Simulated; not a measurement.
Born–Oppenheimer molecular dynamics of H₁₀Si₃ (13 atoms, charge 0, multiplicity 1). It starts at the highest image of a converged band. Of that band: Neighbouring images differ by up to 3.3 eV, so the band resolves the path poorly. A vibrational analysis at the climbing image gives one clearly imaginary mode, 1732i cm⁻¹: a first-order saddle point.

Method: RKS PBE0-D4/6-31G*.

| Item | Value |
| --- | --- |
| ensemble | NVE (velocity Verlet) |
| time step | 0.5 fs |
| steps asked | 162 |
| starting velocities drawn for | 300 K |
| seed | 9334 |

First frame:

```xyz
13
Properties=species:S:1:pos:R:3
Si 0.096 -0.247 0.087
H -1.138 -0.406 1.268
H 1.522 -0.256 -0.464
H -0.115 1.235 0.213
Si -1.212 -1.680 -1.212
H -1.781 -2.711 -0.298
H -2.329 -0.942 -1.864
H -0.397 -2.346 -2.266
Si 1.261 -2.195 1.401
H 0.642 -3.158 2.364
H 1.677 -2.924 0.169
H 2.454 -1.563 2.028
H -0.198 -1.001 1.502
```

Task: How far do the bonds stretch over the last three quarters of this one trajectory? (Pairs bonded in most of those frames.)

Result: 
```csv
bond,mean (Å),spread (Å),shortest,longest
Si1–H2,1.514,0.065,1.41,1.62
Si1–H3,1.502,0.020,1.47,1.53
Si1–H4,1.522,0.069,1.40,1.64
Si1–Si5,2.395,0.048,2.30,2.46
Si5–H6,1.496,0.027,1.45,1.54
Si5–H7,1.499,0.041,1.44,1.56
Si5–H8,1.496,0.037,1.44,1.55
Si9–H10,1.504,0.025,1.46,1.55
Si9–H11,1.487,0.016,1.46,1.51
Si9–H12,1.493,0.026,1.45,1.55
Si9–H13,1.559,0.165,1.25,1.79
```

Pairs bonded in part of these frames only: Si1–Si9 8 %.

Mean temperature of the second half: 1905 K. The conserved energy stayed within 0.51 meV per atom of its start (net change -0.059 meV per atom), so the integration is sound. The kinetic energy rose, since the run started high on the potential surface and went downhill. It ends in pieces (H4Si + H6Si2), so much of that is their flight and rotation, not heat. A run of 0.081 ps of so small a system gives no equilibrium averages. The orbitals stay closed-shell, which can raise the energy where a bond breaks towards radicals; this wasn't checked here.

The run took 9.4 min on 1 thread of Intel(R) Xeon(R) Platinum 8488C (Sapphire Rapids), on a shared host, peak memory 0.2 GiB.
